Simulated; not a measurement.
The molecule LiCl, closed-shell singlet (the spin of the measured ground state).

D_e counts from the fitted minimum to each atom's lowest state at the same level, without counterpoise. The singlet is restricted.

Correlated levels freeze the inner cores; with def2 sets outer-core shells near the valence are correlated too.

The values were computed with Gaussian orbitals.

PBE/def2-TZVPP gives 4.732 eV for the bond energy D_e.

How do the other levels lie against it? Give each less PBE: r2SCAN/def2-TZVPP, B3LYP/def2-TZVPP, wB97M-V/def2-TZVPP, B2PLYP/def2-TZVPP, CCSD(T)/def2-QZVPP.

r2SCAN/def2-TZVPP 0.069; B3LYP/def2-TZVPP -0.018; wB97M-V/def2-TZVPP 0.196; B2PLYP/def2-TZVPP -0.004; CCSD(T)/def2-QZVPP 0.105 eV. 3 of 5 lie above PBE; the widest gap is to wB97M-V/def2-TZVPP.
